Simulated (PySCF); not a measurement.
How the method moves the adiabatic energies of losing or gaining an electron of diethyl ether

Structure: `CCOCC` (C4H10O).

All levels share the PBE0-D3(BJ)/def2-SVP structures and the GFN2-xTB thermal terms; only the single-point energies (PySCF) change. Values are adiabatic energies of losing or gaining an electron (0 K, eV).

Measured (NIST Chemistry WebBook): adiabatic ionisation energy 9.51 eV.

```
                      level  ionisation energy to the radical cation     time
          OPBE/ma-def2-TZVP                                     8.72  3.2 min
M06-L/ma-def2-TZVP (grid 3)                                     8.92  6.8 min
        PBE0-D3(BJ)/cc-pVDZ                                     8.94     48 s
           LDA/ma-def2-TZVP                                     8.96  2.3 min
    PBE0-D3(BJ)/aug-cc-pVDZ                                     9.04    110 s
   PBE0-D3(BJ)/ma-def2-TZVP                                     9.06        –
     PBE0-D3(BJ)/def2-SV(P)                                     9.08     30 s
        PBE0-D3(BJ)/6-31+G*                                     9.08     41 s
      PBE0-D3(BJ)/def2-SVPD                                     9.11     88 s
  B3LYP-D3(BJ)/ma-def2-TZVP                                     9.13  2.2 min
```

Times are wall times for all single points of a level on 1 thread of Arm Neoverse N1, a shared host; the dash marks the run that also made the structures. LDA, M06-L, OPBE ran on a slower path of this set-up, which computes the density-fitting integrals anew in every SCF cycle while the other levels store them. So the times needn't show the usual order of cost, and those levels read slower than they are.

The spread: 0.40 eV, from 8.72 to 9.13.

Differences come from unrounded values, so a last digit can differ from that of the printed terms.
